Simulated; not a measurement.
One group Y is varied and pulled off as a radical: adamantane-like cage (HSi)3(YSi)O6. Gas-phase values, no solvent. Each species was relaxed from one start; no search for lower structures was made at this level. Quantity: electronic energy of homolysis of the metal–ligand bond (relaxed doublet parts, no counterpoise, zero-point or spin–orbit term). Level 1: PBE-D3(BJ)/def2-SVP // B3LYP-D3(BJ)/def2-SVP. Level 2: frozen-core CCSD(T)/def2-SVP // B3LYP-D3(BJ)/def2-SVP. In def2-SVP the basis set superposition error makes bonds too strong.

| case | level 1 (kcal/mol) | level 2 (kcal/mol) |
|---|---|---|
| allyl: adamantane-like cage (HSi)3(allylSi)O6 | 83.4 | withheld |
| benzyl: adamantane-like cage (HSi)3(benzylSi)O6 | 87.4 | 91.5 |
| trifluoromethyl: adamantane-like cage (HSi)3(trifluoromethylSi)O6 | 89.0 | 89.1 |
| tert-butyl: adamantane-like cage (HSi)3(tert-butylSi)O6 | 90.8 | 94.5 |
| isopropyl: adamantane-like cage (HSi)3(isopropylSi)O6 | 94.2 | 96.4 |
| 2,2,2-trifluoroethyl: adamantane-like cage (HSi)3(2,2,2-trifluoroethylSi)O6 | 100.7 | 101.2 |
| vinyl: adamantane-like cage (HSi)3(vinylSi)O6 | 108.5 | 109.3 |
| phenyl: adamantane-like cage (HSi)3(phenylSi)O6 | 109.6 | 113.0 |

Problem. Fit level 2 = a + b·x to the 7 complete rows by least squares, with x = level 1 in kcal/mol. Give a, b and the rms residual, and predict the withheld value.

Solution. Means of the 7 rows: x̄ = 97.171, ȳ = 99.286 kcal/mol. Σ(x − x̄)² = 506.93 and Σ(x − x̄)(y − ȳ) = 489.03, so b = 0.965 and a = ȳ − b·x̄ = 5.52 kcal/mol. The rms residual is 1.51 kcal/mol. At x = 83.4 the line gives 86.0 kcal/mol, outside the range of the fitted rows. The run for allyl: adamantane-like cage (HSi)3(allylSi)O6 gave 85.7 kcal/mol, so the line is off by 0.3 kcal/mol, within twice the rms residual.

Codes: unnamed code.
